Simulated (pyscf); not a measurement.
H₂N–InH₂ + ammonia (NH₃) → H₂N–InH–NH₂ + hydrogen (H₂), a four-centre exchange (singlet surface; H–In, H–N broken, In–N, H–H formed). Single points on ωB97X-D3(BJ)/def2-SVP structures (PySCF, gas phase). Energies in kcal/mol from the separated reactants.

AM1 to PM7: differences of heats of formation from MOPAC, which are fitted to 298 K values and so differ in kind from electronic energies by zero-point and thermal terms. 

**Question.** In single points AM1 puts the saddle at 41.4 kcal/mol and the reaction energy at +17.9 kcal/mol. Should these be trusted to within a few kcal/mol? Compare with ωB97M-D3(BJ)/def2-TZVP.

**Answer.** ωB97M-D3(BJ)/def2-TZVP gives ΔE‡ = 24.8 kcal/mol and ΔE = +4.7 kcal/mol. AM1 lies 16.6 kcal/mol over it in the barrier and 13.3 kcal/mol over it in the reaction energy, so on this step it does not hold to within 3.0 kcal/mol. ωB97M-D3(BJ)/def2-TZVP has limits of its own. On the reactant side the descent ends in an adduct with a In–N contact, 19.8 kcal/mol under the separated species and 42.0 kcal/mol under the saddle at ωB97X-D3(BJ)/def2-TZVP. What is counted as formed (In–N) is already present as a longer contact in the reactant adduct; forming that adduct is a step of its own. At the saddle there is also a short H–In contact that neither side keeps. At ωB97X-D3(BJ)/def2-TZVP the barrier from the zero used here is 22.2 kcal/mol. The same reactants can also swap the amide on In for one made from the ammonia, by an H transfer between the nitrogens; this gives back the same species, so it is no competing product channel. One saddle was located; it need not be the lowest between these sides. In the def2 sets elements past Kr carry core potentials, without spin-orbit coupling.
